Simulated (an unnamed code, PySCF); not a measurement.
Complex: NH3 (SMILES N) (first 4 atoms) with NH3 (SMILES N); geometry from B3LYP-D3(BJ)/def2-TZVP.
(charge 0, multiplicity 1):
```xyz
8

N     -0.2029    -0.0362     0.2507
H      0.0198     0.1317     1.2308
H      0.6132    -0.4550    -0.1813
H     -0.3397     0.8660    -0.1911
N     -0.0804     0.0749     3.4659
H     -0.9030    -0.5153     3.4090
H      0.6192    -0.4267     4.0009
H     -0.3335     0.9020     3.9942
```

Monomers are frozen at their geometry in the pair; levels with a basis set take the counterpoise correction.

Correlated levels freeze the cores. CBS(a, b) extrapolates the correlation energy as X⁻³ and adds the Hartree–Fock energy of set b.

Run with the unnamed code; PySCF for the dispersion terms.

PBE/def2-TZVPPD gives -132.5 meV for the interaction energy.

Q: How do the other levels lie against it? Give each less PBE: PBE-D3(BJ)/def2-TZVPPD, r2SCAN/def2-TZVPPD, B3LYP/def2-TZVPPD, wB97M-V/def2-TZVPPD, B2PLYP/def2-TZVPPD, MP2/CBS(aug-cc-pVTZ, aug-cc-pVQZ), MP2/CBS(aug-cc-pVTZ, aug-cc-pVQZ) + ΔCCSD(T)/aug-cc-pVTZ.

A: PBE-D3(BJ)/def2-TZVPPD -23.5; r2SCAN/def2-TZVPPD 4.2; B3LYP/def2-TZVPPD 28.3; wB97M-V/def2-TZVPPD -0.1; B2PLYP/def2-TZVPPD 17.2; MP2/CBS(aug-cc-pVTZ, aug-cc-pVQZ) -5.1; MP2/CBS(aug-cc-pVTZ, aug-cc-pVQZ) + ΔCCSD(T)/aug-cc-pVTZ -4.8 meV. 3 of 7 lie above PBE; the widest gap is to B3LYP/def2-TZVPPD.
